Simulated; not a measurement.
`CCP(C)C` and `CP(C)C` differ in one atom or group.

PBE0-D4/def2-TZVP geometries, multiplicity 1. Each molecule was computed in one conformer, which needn't be the lowest.

```csv
property,`CCP(C)C`
HOMO energy (PBE0/def2-TZVPP) / eV,-6.27
HOMO energy (PBE/def2-TZVPP) / eV,-5.16
HOMO–LUMO gap (ωB97M-V/def2-TZVPP) / eV,11.08
HOMO energy (B3LYP/def2-TZVPP) / eV,-6.10
HOMO–LUMO gap (B3LYP/def2-TZVPP) / eV,6.95
size of the dipole moment (PBE/def2-TZVPP) / D,1.23
```

What does the change do to each property? (Estimate.)

The calculation gave: 
```csv
property,`CP(C)C`,shift
HOMO energy (PBE0/def2-TZVPP) / eV,-6.30,-0.03
HOMO energy (PBE/def2-TZVPP) / eV,-5.19,-0.03
HOMO–LUMO gap (ωB97M-V/def2-TZVPP) / eV,11.09,0.01
HOMO energy (B3LYP/def2-TZVPP) / eV,-6.13,-0.03
HOMO–LUMO gap (B3LYP/def2-TZVPP) / eV,6.99,0.04
size of the dipole moment (PBE/def2-TZVPP) / D,1.22,-0.01
```

The zero-point energy changes by -75.6 kJ/mol with -9 modes. Dipoles are sizes alone; their direction can turn.

B3LYP here is the variant with VWN-RPA as its local correlation; programs differ in this.

Positive LUMOs are unbound, so they and the gaps depend on the basis.

Wall-clock times of runs on species here (13 to 16 atoms): PBE0-D4/def2-TZVPP single point (2 runs), 2.7 to 3.9 s each; PBE0-D4/def2-TZVP vibrational analysis (2 runs), 2.4 to 4.2 min each. They ran on 4 threads of Arm Neoverse V1 or Arm Neoverse V2. The hosts were shared with other jobs. The program was a development build.
